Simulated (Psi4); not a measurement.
**CO2 (carbon dioxide) at M06-L/cc-pVDZ-F12 (sweep point 1)**

Aim: the vertical singlet–triplet gap of CO2 (carbon dioxide) at M06-L/cc-pVDZ-F12 (sweep point 1), from 2 runs. 

The calculation is run with Psi4 1.11.

## Step 1: The molecule

CO2: 3 atoms, total charge 0, spin state singlet. SMILES: `O=C=O`. The shape is that of a GFN2-xTB optimisation.

Bond lengths: O1–C2 1.144 Å, C2–O3 1.144 Å. Angles: O1–C2–O3 180.0°.

## Step 2: A single-point energy at M06-L/cc-pVDZ-F12 (sweep point 1)

File co2.in:

```
memory 1600 MB

molecule {
  O      0.69422869    -2.03994045     0.16480302
  C      0.00032125     0.00017008     0.00018897
  O     -0.69454994     2.03977038    -0.16497309
  units au
  symmetry c1
}

set reference rks
set puream true
set scf_type pk
set dft_radial_points 99
set dft_spherical_points 590

e_tot = energy("m06-l/cc-pVDZ-F12")
```

Launch:

```sh
$ psi4 -i co2.in -o co2.out -n 1
```

co2.out, cut to the lines that bear on the results:

```text
[...]
  Running in c1 symmetry.
[...]
  Nuclear repulsion =   59.228958280880633
[...]
  Multiplicity = 1
[...]
  Nalpha       = 11
  Nbeta        = 11
[...]
    Number of basis functions: 90
[...]
   @RKS iter   1:  -188.49323173137645   -2.67113e-01   7.37216e-03 DIIS/ADIIS
[...]
   @RKS iter   8:  -188.63336444884087   -4.35976e-07   4.56453e-07 DIIS
[...]
    Orbital Energies [Eh]
    ---------------------
    Doubly Occupied:
       1A    -19.044989     2A    -19.044975     3A    -10.218426
       4A     -1.137514     5A     -1.098398     6A     -0.526682
       7A     -0.484313     8A     -0.484313     9A     -0.479729
      10A     -0.341707    11A     -0.341707
[...]
  @RKS Final Energy:  -188.63336444884087
   => Energetics <=
    Nuclear Repulsion Energy =             59.2289582808806330
    One-Electron Energy =                -374.6748274280091664
    Two-Electron Energy =                 149.4191898192605947
    DFT Exchange-Correlation Energy =     -22.6066851209729514
    Empirical Dispersion Energy =           0.0000000000000000
    VV10 Nonlocal Energy =                  0.0000000000000000
    Total Energy =                       -188.6333644488408652
[...]
 Multipole Moments:
 ------------------------------------------------------------------------------------
     Multipole            Electronic (a.u.)      Nuclear  (a.u.)        Total (a.u.)
 ------------------------------------------------------------------------------------
 L = 1.  Multiply by 2.5417464519 to convert [e a0] to [Debye]
 Dipole X            :          0.0002315           -0.0000008            0.0002307
 Dipole Y            :          0.0002451           -0.0000004            0.0002447
 Dipole Z            :         -0.0000000           -0.0000000           -0.0000000
 Magnitude           :                                                    0.0003363
[...]
```

Run time: 7.8 s. Hardware: 1 thread of AMD EPYC 9R45 (Zen 5), shared host; peak memory 0.84 GiB.

## Step 3: The triplet, same level

File job.inp:

```
memory 1600 mb

molecule molecule1 {
  0 3
  O      0.69422869    -2.03994045     0.16480302
  C      0.00032125     0.00017008     0.00018897
  O     -0.69454994     2.03977038    -0.16497309
  units bohr
  symmetry c1
}

set {
  basis cc-pVDZ-F12
  reference uks
  puream true
  scf_type pk
  dft_radial_points 99
  dft_spherical_points 590
  maxiter 150
}

e_tot, wfn = energy('m06-l', return_wfn=True)
print_variables()
```

Launch:

```sh
$ psi4 -n 1 job.inp job.out
```

job.out, cut to the lines that bear on the results:

```text
[...]
  Running in c1 symmetry.
[...]
  Nuclear repulsion =   59.228958280880633
[...]
  Multiplicity = 3
[...]
  Nalpha       = 12
  Nbeta        = 10
[...]
    Number of basis functions: 90
[...]
   @UKS iter   1:  -188.22443002014603    1.68838e-03   5.68721e-03 DIIS/ADIIS
[...]
   @UKS iter  11:  -188.32014307696284   -1.54901e-08   6.78710e-07 DIIS
[...]
   @S^2 Observed:                2.006315148E+00
[...]
    Orbital Energies [Eh]
    ---------------------
    Alpha Occupied:
       1A    -19.077982     2A    -19.077957     3A    -10.138171
       4A     -1.166507     5A     -1.130503     6A     -0.555269
       7A     -0.529065     8A     -0.506821     9A     -0.493299
      10A     -0.406954    11A     -0.371356    12A     -0.026309
    Alpha Virtual:
      13A     -0.012191    14A      0.017834    15A      0.031092
      16A      0.032337    17A      0.032846    18A      0.095886
      19A      0.122051    20A      0.129446    21A      0.139669
      22A      0.169951    23A      0.185221    24A      0.191325
      25A      0.241366    26A      0.309644    27A      0.430507
[...]
  @UKS Final Energy:  -188.32014307696284
   => Energetics <=
    Nuclear Repulsion Energy =             59.2289582808806330
    One-Electron Energy =                -374.2892756657782911
    Two-Electron Energy =                 149.3641579707583560
    DFT Exchange-Correlation Energy =     -22.6239836628235480
    Empirical Dispersion Energy =           0.0000000000000000
    VV10 Nonlocal Energy =                  0.0000000000000000
    Total Energy =                       -188.3201430769628359
[...]
 Multipole Moments:
 ------------------------------------------------------------------------------------
     Multipole            Electronic (a.u.)      Nuclear  (a.u.)        Total (a.u.)
 ------------------------------------------------------------------------------------
 L = 1.  Multiply by 2.5417464519 to convert [e a0] to [Debye]
 Dipole X            :         -0.0069872           -0.0000008           -0.0069880
 Dipole Y            :         -0.0024426           -0.0000004           -0.0024430
 Dipole Z            :          0.0000000           -0.0000000            0.0000000
 Magnitude           :                                                    0.0074027
[...]
```

Run time: 16 s. Hardware: 1 thread of AMD EPYC 9R45 (Zen 5), shared host; peak memory 0.85 GiB.

## Step 4: Results

Level: M06-L/cc-pVDZ-F12 (sweep point 1).

| quantity | value |
| --- | --- |
| singlet: total energy | -188.63336 Eh |
| singlet: dipole moment | 0.00 D |
| singlet: HOMO energy | -9.30 eV |
| singlet: LUMO energy | -0.27 eV |
| singlet: HOMO–LUMO gap | 9.03 eV |
| triplet: total energy | -188.32014 Eh |
| triplet: dipole moment | 0.02 D |
| triplet: HOMO energy (highest over α and β) | -0.72 eV |
| triplet: ⟨S²⟩ | 2.006 |
| vertical energy of the triplet above the singlet | 8.523 eV |

What this shows: At this shape the triplet lies 8.52 eV (197 kcal/mol) above the singlet.
